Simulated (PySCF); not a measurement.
Isomers of C5H9N. Method: PySCF 2.14.0, PBE0-D3(BJ)/def2-SVP geometry optimisation, gas phase. One conformer each; no zero-point energy, no entropy. No frequencies were run at this level. Point groups hold within 0.08 Å.

Question: Order them by energy at this level, lowest first, and give relative energies in kcal/mol.
A. `[CH:1]#[C:2][CH2:3][N:4]([CH3:5])[CH3:6]` with C2–C3–N4–C5 -62° (3-dimethylamino-1-propyne)
B. `[CH:1]#[C:2][CH2:3][C@H:4]([CH3:5])[NH2:6]` with C2–C3–C4–C5 -177°, C3–C4–N6–H -57° and -174°
C. `[CH3:1][C@H:2]1[CH:3]=[N:4][CH2:5][CH2:6]1` with C1–C2–C3–N4 138°, C3–N4–C5–C6 -14°, N4–C5–C6–C2 21°, C1–C2–C6–C5 -144°

Answer: C (0.0), B (39.0), A (53.2).

As drawn, the lowest has a C=N bond, which the highest lacks; the highest has a C≡C bond, which the lowest lacks.

```csv
SMILES,E (Eh),E rel (kcal/mol),dipole (D),point group,"A, B, C (MHz)"
C[C@H]1C=NCC1,-250.21459,0.0,2.18,C1,"7016, 3237, 2435"
C#CC[C@H](C)N,-250.15245,39.0,1.19,C1,"7918, 2097, 1771"
C#CCN(C)C,-250.12975,53.2,0.83,C1,"8143, 2163, 1823"
```

Run times: 3 timed runs behind this (PBE0-D3(BJ)/def2-SVP geometry optimisation; inputs of 15 atoms) needed 22 s to 2.5 min of wall time each, on one thread of AMD EPYC 9R14 (where recorded). Some hosts were shared with other jobs.
